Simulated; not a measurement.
Worked example: the enthalpy of C4H8 + C2H8N2 → C4H9N + C2H7N

Species: C4H8 (cyclobutane) `C1CCC1`, singlet; C2H8N2 (ethylenediamine) `NCCN`, singlet; C4H9N (cyclobutylamine) `NC1CCC1`, singlet; C2H7N (ethanamine) `CCN`, singlet. The partners trade H for NH2; both sit on C, so the bond types are kept.

Shapes, held fixed at every level: PBE0-D4/def2-TZVP. Flexible molecules stand in one conformer, not always the lowest. Programs: an electronic-structure code. The zero-point and thermal terms to 298 K, harmonic and unscaled (PBE0-D4/def2-TZVP), stand in the table.

At CCSD(T)/def2-SVP; 1 Eh = 2625.50 kJ/mol:

```
species  energy (Eh)  H(298 K) − E (kJ/mol)  tabulated ΔfH (kJ/mol)
   C4H8  -156.623045                  304.8                   +27.7
 C2H8N2  -189.837250                  308.3                   -18.0
  C4H9N  -211.787157                  353.4                   +41.2
  C2H7N  -134.679267                  257.8                   -47.5
```

Problem. Work out the reaction enthalpy at 298 K from the calculation and from the table of heats.

Solution. 
1. Electronic: (-211.787157) + (-134.679267) − [(-156.623045) + (-189.837250)] = -0.006129 Eh = -16.1 kJ/mol.
2. Zero-point and thermal: (353.4) + (257.8) − [(304.8) + (308.3)] = -1.9 kJ/mol.
3. Computed ΔH = -18.0 kJ/mol.
4. From the heats of formation (CRC Handbook of Chemistry and Physics): (41.2) + (-47.5) − [(27.7) + (-18.0)] = -16.0 kJ/mol.
5. Computed less tabulated: -2.0 kJ/mol. Tabulated heats carry uncertainties of their own.

Wall-clock times with 10 to 14 atoms in the input: CCSD(T)/def2-SVP single point (4 runs), 1.2 to 7 s each; PBE0-D4/def2-TZVP vibrational analysis (4 runs), 40 s to 3.1 min each. They ran on 2 to 4 threads of Arm Neoverse V1 (where recorded). The times give a sense of scale, and aren't a controlled comparison. Some hosts were shared with other jobs. The program was a development build.
